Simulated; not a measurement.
## Worked example: C4H9Cl + SiH2(CH3)(NH2) → C4H11N + SiH2(CH3)Cl

Species: C4H9Cl `CC(C)(C)Cl`, singlet; SiH2(CH3)(NH2), singlet; C4H11N (tert-butylamine) `CC(C)(C)N`, singlet; SiH2(CH3)Cl ((chlorosilyl)methane), singlet. The partners trade Cl for NH2: C–Cl and Si–NH2 bonds give way to C–NH2 and Si–Cl.

Shapes, held fixed at every level: PBE0-D4/def2-TZVP. Flexible molecules stand in one conformer, not always the lowest. Programs: an electronic-structure code. The zero-point and thermal change to 298 K, harmonic and unscaled (PBE0-D4/def2-TZVP), is +4.1 kJ/mol.

At CCSD(T)/CBS estimate; 1 Eh = 2625.50 kJ/mol:

| species | energy (Eh) |
| --- | --- |
| C4H9Cl | -617.428435 |
| SiH2(CH3)(NH2) | -386.082318 |
| C4H11N | -213.548118 |
| SiH2(CH3)Cl | -789.976378 |

Work out ΔH(298 K) of the reaction at this level.


1. Products less reactants: (-213.548118) + (-789.976378) − [(-617.428435) + (-386.082318)] = -0.013743 Eh = -36.1 kJ/mol.
2. With the thermal change: -36.1 + (+4.1) = -32.0 kJ/mol.

Other levels give -35.4 (PBE0-D4/def2-TZVPP) to -31.6 kJ/mol (MP2/def2-TZVPP). No measured value is set beside it here. The CBS estimate extrapolates MP2 from def2-TZVPP and def2-QZVPP and adds CCSD(T) − MP2 in the triple-zeta set, cores frozen.

Timing: 24 of the runs behind this (inputs of 8 to 16 atoms) took 1.2 s to 10 min of wall time each (median 4.2 s), on 2 to 4 threads of Intel Xeon 6975P-C (where recorded). Some hosts were shared, and the program was a development build.
